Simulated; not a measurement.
## A basis-limit estimate, worked out

An elementary step of CH6N2O2, closed shell (CH₄N₂O ([NH][C]([NH2])[OH]) + H₂O → CH₄N₂O ([NH][C]([NH2])[OH]) + H₂O; bonds formed: H1–O7, N5–H6; bonds broken: H1–N2, H6–O7). “Start” is the structure reached by relaxing down from the saddle towards the reactants; PBE0-D4/def2-TZVP structures. The saddle:

```csv
atom,x (Å),y (Å),z (Å)
H1,-0.2960,-1.3408,0.3390
N2,-0.5108,-0.8152,-0.7184
C3,-0.1586,0.4376,-0.6186
O4,-0.3856,1.2449,-1.6648
N5,0.4101,0.8529,0.4956
H6,0.3909,-0.0618,1.2591
O7,0.0821,-1.3028,1.5900
H8,-0.9017,-1.1236,-1.5914
H9,0.0066,2.1083,-1.5027
H10,0.5003,1.8390,0.6665
H11,0.8625,-1.8384,1.7457
```

Program: an electronic-structure code. Basis: def2-TZVPP and def2-QZVPP. Cores are frozen in the correlated methods.

Energies in eV:

| quantity | saddle | start |
| --- | --- | --- |
| Hartree–Fock, triple zeta (X = 3) | -8165.64134 | -8167.02813 |
| Hartree–Fock, quadruple zeta (X = 4) | -8166.02382 | -8167.41472 |
| MP2 correlation, X = 3 | -29.91119 | -29.34522 |
| MP2 correlation, X = 4 | -32.14085 | -31.56499 |
| CCSD(T) correlation, X = 3 | -31.50180 | -31.01752 |

Q: Work out the barrier at the basis limit: extrapolate Hartree–Fock as E(X) = E∞ + A exp(−7.88 √X) and the MP2 correlation as E(X) = E∞ + B X^−2.97 (the exponents that Neese and Valeev fitted for def2-TZVPP and QZVPP), then add CCSD(T) − MP2 in triple zeta.

A: Each step is linear, so take the differences first (saddle − start): Hartree–Fock 1.38679 (X = 3) and 1.39090 (X = 4); MP2 correlation -0.56597 and -0.57586; CCSD(T) correlation -0.48428.
Two points give E∞ = E(4) + w [E(4) − E(3)], with w = 1/(exp(7.88 (2 − √3)) − 1) = 0.1377 for Hartree–Fock and w = 1/((4/3)^2.97 − 1) = 0.7407 for the correlation.
Hartree–Fock: 1.39090 + 0.1377 × 0.00411 = 1.3915 eV.
MP2 correlation: -0.57586 + 0.7407 × (-0.00989) = -0.5832 eV.
CCSD(T) − MP2: -0.48428 − (-0.56597) = 0.0817 eV.
Sum: 1.3915 + (-0.5832) + 0.0817 = 0.8900 eV, or 20.52 kcal/mol. Plain CCSD(T) in triple zeta gives 0.9025 eV, so the larger basis shifts the result by -0.0125 eV.

The T1 diagnostic stays at or below 0.014.

Labels in which every atom is bracketed show which atoms are joined, not bond orders.

For scale, one of the runs: CCSD(T)/def2-TZVPP, 239 basis functions, launched by `dft run in.yaml --threads 4 --pin off --events-out ev --progress --plain --max-ram 9574MiB`. Time: 2.4 min of wall clock on 4 CPU threads of a Oxide Virtual Turin-like; the host was shared. Peak host memory: 5 GiB.
